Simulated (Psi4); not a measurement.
CH5Si, charge -1, singlet, at the geometry of the source list (a gas-phase anion, which may not be bound at this level); CCSD(T)/cc-pVDZ (Psi4).

Input for Psi4:
```
memory 2 GB

molecule mol {
-1 1
  C     0.000000    0.198748   -0.787253
  Si    0.000000    0.198748    1.092916
  H     0.000000   -0.821014   -1.179150
  H    -0.883140    0.708629   -1.179150
  H     0.883140    0.708629   -1.179150
  H    -1.204844   -0.496869    1.615895
  H     1.204844   -0.496869    1.615895
}

set basis cc-pvdz
set reference rhf

energy('ccsd(t)')
print_variables()
```

Output, abridged:

```
   => Loading Basis Set <=

    Name: CC-PVDZ
    Role: ORBITAL
    Keyword: BASIS

         ---------------------------------------------------------
                                   SCF
               by Justin Turney, Rob Parrish, Andy Simmonett
                          and Daniel G. A. Smith
                              RHF Reference
         ---------------------------------------------------------

  ==> Geometry <==

    Molecular point group: cs
    Full point group: Cs

    Geometry (in Angstrom), charge = -1, multiplicity = 1:

       Center              X                  Y                   Z               Mass
    ------------   -----------------  -----------------  -----------------  -----------------
         C           -0.031147121928     1.249784520576     0.000000000000    12.000000000000
         SI          -0.031147121928    -0.630384479424     0.000000000000    27.976926534650
         H            0.988614878072     1.641681520576     0.000000000000     1.007825032230
         H           -0.541028121928     1.641681520576    -0.883140000000     1.007825032230
         H           -0.541028121928     1.641681520576     0.883140000000     1.007825032230
         H            0.664469878072    -1.153363479424    -1.204844000000     1.007825032230
         H            0.664469878072    -1.153363479424     1.204844000000     1.007825032230

  Running in cs symmetry.

  Rotational constants: A =      2.43134  B =      0.39027  C =      0.37248 [cm^-1]
  Rotational constants: A =  72889.67206  B =  11699.99210  C =  11166.73926 [MHz]
  Nuclear repulsion =   55.637895898273470

  Charge       = -1
  Multiplicity = 1
  Electrons    = 26
  Nalpha       = 13
  Nbeta        = 13

  ==> Algorithm <==

  SCF Algorithm Type is PK.
  DIIS enabled.
  MOM disabled.
  Fractional occupation disabled.
  Guess Type is SAD.
  Energy threshold   = 1.00e-08
  Density threshold  = 1.00e-08
  Integral threshold = 1.00e-12

  ==> Primary Basis <==

  Basis Set: CC-PVDZ
    Blend: CC-PVDZ
    Number of shells: 29
    Number of basis functions: 57
    Number of Cartesian functions: 59
    Spherical Harmonics?: true
    Max angular momentum: 2

  ==> Integral Setup <==

  Using in-core PK algorithm.
   Calculation information:
      Number of atoms:                   7
      Number of AO shells:              29
      Number of primitives:             97
      Number of atomic orbitals:        59
      Number of basis functions:        57

      Integral cutoff                 1.00e-12
      Number of threads:                 1

  Performing in-core PK
  Using 2734062 doubles for integral storage.
  We computed 94823 shell quartets total.
  Whereas there are 94830 unique shell quartets.

  ==> DiskJK: Disk-Based J/K Matrices <==

    J tasked:                  Yes
    K tasked:                  Yes
    wK tasked:                  No
    Schwarz Cutoff:          1E-12

  Minimum eigenvalue in the overlap matrix is 1.1632534039E-02.
  Reciprocal condition number of the overlap matrix is 2.5215174305E-03.
    Using symmetric orthogonalization.

  ==> Pre-Iterations <==

  SCF Guess: Superposition of Atomic Densities via on-the-fly atomic UHF (no occupation information).

   -------------------------
    Irrep   Nso     Nmo
   -------------------------
     A'        37      37
     A"        20      20
   -------------------------
    Total      57      57
   -------------------------

  ==> Iterations <==

                        Total Energy        Delta E     RMS |[F,P]|

   @RHF iter SAD:  -329.01990206664993   -3.29020e+02   0.00000e+00
   @RHF iter   1:  -329.53207962755494   -5.12178e-01   8.92230e-03 ADIIS/DIIS
   @RHF iter   2:  -329.62112950068433   -8.90499e-02   3.94659e-03 ADIIS/DIIS
   @RHF iter   3:  -329.63718645033020   -1.60569e-02   7.03957e-04 ADIIS/DIIS
   @RHF iter   4:  -329.63832261698144   -1.13617e-03   1.87601e-04 ADIIS/DIIS
   @RHF iter   5:  -329.63840373816345   -8.11212e-05   3.78656e-05 DIIS
[...]
  @RHF Final Energy:  -329.63841072496484
    Total Energy =                       -329.6384107249648423
[...]
     4        -0.314110711695184    1.362e-03    0.006947    0.021465    0.021465    0.170555
     5        -0.314113103987536    3.850e-04    0.006982    0.021596    0.021596    0.170582
     6        -0.314111071513903    1.467e-04    0.006994    0.021649    0.021649    0.170570
     7        -0.314111859149789    6.259e-05    0.006998    0.021677    0.021677    0.170565
     8        -0.314112075470380    2.575e-05    0.007000    0.021690    0.021690    0.170565
     9        -0.314111619888155    8.886e-06    0.007000    0.021694    0.021694    0.170565
    10        -0.314111667022671    2.800e-06    0.006999    0.021695    0.021695    0.170566
    11        -0.314111711002197    9.185e-07    0.006999    0.021695    0.021695    0.170566
    12        -0.314111744559464    3.128e-07    0.006999    0.021695    0.021695    0.170566
    13        -0.314111751481491    1.082e-07    0.006999    0.021695    0.021695    0.170566
    14        -0.314111750525890    4.585e-08    0.006999    0.021695    0.021695    0.170566

    Iterations converged.

    Largest TIA Amplitudes:
              9   5        -0.0105253673
              8  14        -0.0088044512
              8   2         0.0088032736
             12  28        -0.0086457660
              9   4         0.0085842841
              9   6         0.0072607697
              9   7         0.0067802412
             12  27         0.0066875532
              9  11        -0.0066859842
              8   3        -0.0061070992

    Largest TIjAb Amplitudes:
      9   9  27  27        -0.0336051008
      9   9   7   7        -0.0328192125
      9   9   4   4        -0.0320411667
     12  12  29  29        -0.0310064180
     11  11  33  33        -0.0303523955
      8   8   3   3        -0.0272282793
      9   9   2   2        -0.0259038561
      9   9  27  28         0.0257609597
      9   9  28  27         0.0257609597
      7   7  12  12        -0.0247491511

    SCF energy       (wfn)                    = -329.638410724964842
    Reference energy (file100)                = -329.638410724965070

    Opposite-spin MP2 correlation energy      =   -0.218923424553188
    Same-spin MP2 correlation energy          =   -0.054967217612950
    Singles MP2 correlation energy            =   -0.000000000000000
    MP2 correlation energy                    =   -0.273890642166138
      * MP2 total energy                      = -329.912301367131192

    Opposite-spin CCSD correlation energy     =   -0.260575971842034
    Same-spin CCSD correlation energy         =   -0.053535778683856
    Singles CCSD correlation energy           =    0.000000000000000
    CCSD correlation energy                   =   -0.314111750525890
      * CCSD total energy                     = -329.952522475490980

            **************************
            *                        *
            *        CCTRIPLES       *
            *                        *
            **************************

    Wave function   =    CCSD_T
    Reference wfn   =      RHF

    Nuclear Rep. energy (wfn)                =   55.637895898273470
    SCF energy          (wfn)                = -329.638410724964842
    Reference energy    (file100)            = -329.638410724965070
    CCSD energy         (file100)            =   -0.314111750525890
    Total CCSD energy   (file100)            = -329.952522475490980

    Number of ijk index combinations:              455
    Approx. words needed per explicit thread:           78732
    Number of threads for explicit ijk threading:    1

    MKL num_threads set to 1 for explicit threading.

    (T) energy                                =   -0.008101380471366
      * CCSD(T) total energy                  = -329.960623855962353

  Variable Map:
  ----------------------------------------------------------------------------
[...]
  Array Variable Map:
  ----------------------------------------------------------------------------
[...]
[...]
```
